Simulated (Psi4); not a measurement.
Pair of molecules, SMILES C=C with SMILES C=O, pulled apart as rigid monomers along the line of their centres of mass from the B3LYP-D3(BJ)/def2-TZVP minimum (SMILES order as in the coordinates).
Starting geometry (charge 0, multiplicity 1):
```xyz
10

C     -0.641    -0.470     0.315
C      0.209     0.545     0.246
H     -0.354    -1.423     0.740
H     -1.656    -0.389    -0.057
H     -0.074     1.498    -0.184
H      1.225     0.460     0.613
C     -0.132     0.189     3.483
O      0.760    -0.525     3.848
H      0.025     1.260     3.256
H     -1.168    -0.179     3.356
```

These are Psi4 1.11 with SAPT0/jun-cc-pV(D+d)Z values and carry that method's errors.

```json
[
 {"C2···C7 (Å)": "2.96", "electrostatics (meV)": "-259.3", "exchange (meV)": "467.6", "induction (meV)": "-86.0", "dispersion (meV)": "-139.3", "total": "-17.0"},
 {"C2···C7 (Å)": "3.27", "electrostatics (meV)": "-130.7", "exchange (meV)": "179.5", "induction (meV)": "-34.7", "dispersion (meV)": "-77.6", "total": "-63.4"},
 {"C2···C7 (Å)": "3.75", "electrostatics (meV)": "-57.5", "exchange (meV)": "?", "induction (meV)": "-9.7", "dispersion (meV)": "-33.8", "total": "-59.8"},
 {"C2···C7 (Å)": "4.55", "electrostatics (meV)": "-22.9", "exchange (meV)": "3.4", "induction (meV)": "-1.7", "dispersion (meV)": "-10.0", "total": "-31.2"},
 {"C2···C7 (Å)": "5.84", "electrostatics (meV)": "-8.8", "exchange (meV)": "0.1", "induction (meV)": "-0.3", "dispersion (meV)": "?", "total": "-11.1"}
]
```

What belongs in the gaps?


- 5.84, dispersion (meV): -2.1
- 3.75, exchange (meV): 41.3
